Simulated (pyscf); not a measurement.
5 gas-phase steps of one pattern: atom transfer on the doublet surface, C–F broken and F–Si formed. PySCF, gas phase, ωB97X-D3(BJ)/def2-SVP geometries. Electronic energies in kcal/mol, from the separated reactants; ΔE‡ and ΔE at ωB97M-D3(BJ)/def2-TZVP. Rows were drawn at random from the steps of this pattern with a verified saddle, stable references and no exit in the data more than 5 kcal/mol lower.

```json
[
 {"row": "1", "step": "F–Si•(F)–O–Si(F)(F)–F + F–CH₂–F -> F–Si(F)(F)–O–Si(F)(F)–F + •H₂C–F", "ΔE": "-43.1", "ΔE‡": "20.5"},
 {"row": "2", "step": "SiH₃• + F–CH(F)–SiH₃ -> F–SiH₃ + F–CH•–SiH₃", "ΔE": "-39.9", "ΔE‡": "22.2"},
 {"row": "3", "step": "F–Si•(F)–O–Si(F)(F)–F + F–C(F)(F)–F -> F–Si(F)(F)–O–Si(F)(F)–F + F–C•(F)–F", "ΔE": "-33.7", "ΔE‡": "31.3"},
 {"row": "4", "step": "•H₂Si–O–SiH₃ + F–C(F)(F)–F -> F–SiH₂–O–SiH₃ + F–C•(F)–F", "ΔE": "-28.4", "ΔE‡": "33.6"},
 {"row": "5", "step": "H₃Si–Si•(SiH₃)–SiH₃ + F–CH₂–F -> F–Si(SiH₃)(SiH₃)–SiH₃ + •H₂C–F", "ΔE": "-15.3", "ΔE‡": "?"}
]
```

**Question.** Fit ΔE‡ = a + b·ΔE to the other rows and predict row 5.

**Answer.** Over the 4 complete rows the means are -36.3 (ΔE) and 26.9 (ΔE‡); least squares gives b = 0.97 and a = 62.1 kcal/mol, with residuals of 1.2 kcal/mol (root mean square; largest 1.9, row 3). For row 5: 62.1 + 0.97 × (-15.3) = 47.3 kcal/mol, an extrapolation. The computed barrier is 29.4 kcal/mol, 17.9 under the line. The line follows the complete rows closely but misses this one by more than their scatter. A slope from four steps with different radicals and fluorides doesn't show whether the saddles are early or late. Each barrier is that of the saddle found.
